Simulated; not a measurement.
in.yaml

```yaml
crystal:
  periodic: [false, false, false]
  atoms:
    - {symbol: Ru, position_ang: [0.000000, 0.000000, 0.000000]}
    - {symbol: H, position_ang: [0.000000, 0.000000, 1.589200]}
basis:
  gaussian: {orbitals: def2-SVP}
magnetization: {spin_polarized: true, initial_magnetization: 1}
correlation: {method: mp2, electrons: all}
scf: {lower_state_search: light}
output: {forces: true}
```

```sh
$ dft run in.yaml --threads 1 --pin off --events-out ev --progress --plain --max-ram 2393MiB
```

The program prints:

```
383 factors; integrals over basis functions are off by at most 1.2e-3 eV
mean field evaluation 1: about -2571.2328 eV, gradient 2.1e1 eV
mean field evaluation 2: about -2571.2716 eV, gradient 2.1e1 eV
mean field evaluation 4: about -2573.5065 eV, gradient 1.8e0 eV
mean field evaluation 8: about -2573.5749 eV, gradient 2.9e-1 eV
mean field evaluation 16: about -2573.5774 eV, gradient 1.3e-2 eV
mean field evaluation 32: about -2574.2108 eV, gradient 6.0e-1 eV
mean field evaluation 64: about -2570.3431 eV, gradient 1.7e1 eV
mean field evaluation 96: about -2574.0795 eV, gradient 2.3e-1 eV
mean field evaluation 128: about -2574.0815 eV, gradient 1.3e-6 eV
mean field evaluation 160: about -2574.1199 eV, gradient 5.3e-3 eV
mean field evaluation 192: about -2574.1957 eV, gradient 3.5e-1 eV
mean field evaluation 224: about -2573.0948 eV, gradient 2.8e0 eV
mean field evaluation 256: about -2574.1508 eV, gradient 7.2e-1 eV
mean field evaluation 288: about -2572.8473 eV, gradient 1.3e1 eV
mean field evaluation 320: about -2573.7198 eV, gradient 9.6e-1 eV
mean field evaluation 352: about -2573.9632 eV, gradient 2.1e-1 eV
mean field evaluation 384: about -2573.4501 eV, gradient 1.8e0 eV
mean field evaluation 416: about -2574.1368 eV, gradient 2.1e0 eV
mean field -2574.25414025 eV, -94.6020947620 hartree, gradient 3.2e-6 eV, S^2 1.740775; 23 other end points of the search recorded, 0 dependent functions left out
reference -2574.25414025 eV, -94.6020947620 hartree; 9, 8 occupied and 27, 28 virtual orbitals, 383 factors
second order -8.34602071 eV of doubles, -0.00000000 eV of singles
the calculation of the forces begins
Total energy: -2582.60016096 eV, -94.9088053661 hartree
Atom 0 at     0.000000     0.000000     0.000000 Å, force    -0.000000     0.000000     0.669751 eV/Å
Atom 1 at     0.000000     0.000000     1.589200 Å, force     0.000000    -0.000000    -0.669751 eV/Å
Dipole moment:    -0.000000    -0.005062    -0.526515 e Å
```

Forces (eV/Å):
```
Ru   0.000  0.000  0.670
H    0.000  0.000 -0.670
```

Ran on 1 thread of Arm Neoverse V2, shared host: 1.6 s wall, 0.16 GiB peak host memory.
